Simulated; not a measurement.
The input, for the program:

```yaml
crystal:
  periodic: [false, false, false]
  atoms:
    - {symbol: Cl, position_ang: [0.000000, 0.000000, 0.000000]}
    - {symbol: H, position_ang: [0.000000, 0.000000, 1.489000]}
basis:
  gaussian: {orbitals: "6-31G*"}
total_charge: 1
magnetization: {spin_polarized: false, initial_magnetization: 1}
hamiltonian: {xc: hf}
output: {orbitals: {seedname: orbitals}}
```

```sh
$ dft run in.yaml --threads 1 --pin off --events-out ev --progress --plain --max-ram 2393MiB
```

The program prints:

```
196 factors; integrals over basis functions are off by at most 1.0e-3 eV
mean field evaluation 1: about -12506.2498 eV, gradient 1.2e1 eV
mean field evaluation 2: about -12506.2513 eV, gradient 1.2e1 eV
mean field evaluation 4: about -12506.7414 eV, gradient 6.6e-1 eV
mean field evaluation 8: about -12506.7440 eV, gradient 3.1e-4 eV
mean field -12506.74398806 eV, -459.6143641856 hartree, gradient 9.3e-6 eV, S^2 0.750000; 0 other end points of the search recorded, 0 dependent functions left out
reference -12506.74398806 eV, -459.6143641856 hartree; 9, 8 occupied and 12, 13 virtual orbitals, 196 factors
Total energy: -12506.74398806 eV, -459.6143641856 hartree
```

Ran on 1 thread of Arm Neoverse V1, shared host: 0.09 s wall, 0.06 GiB peak host memory.
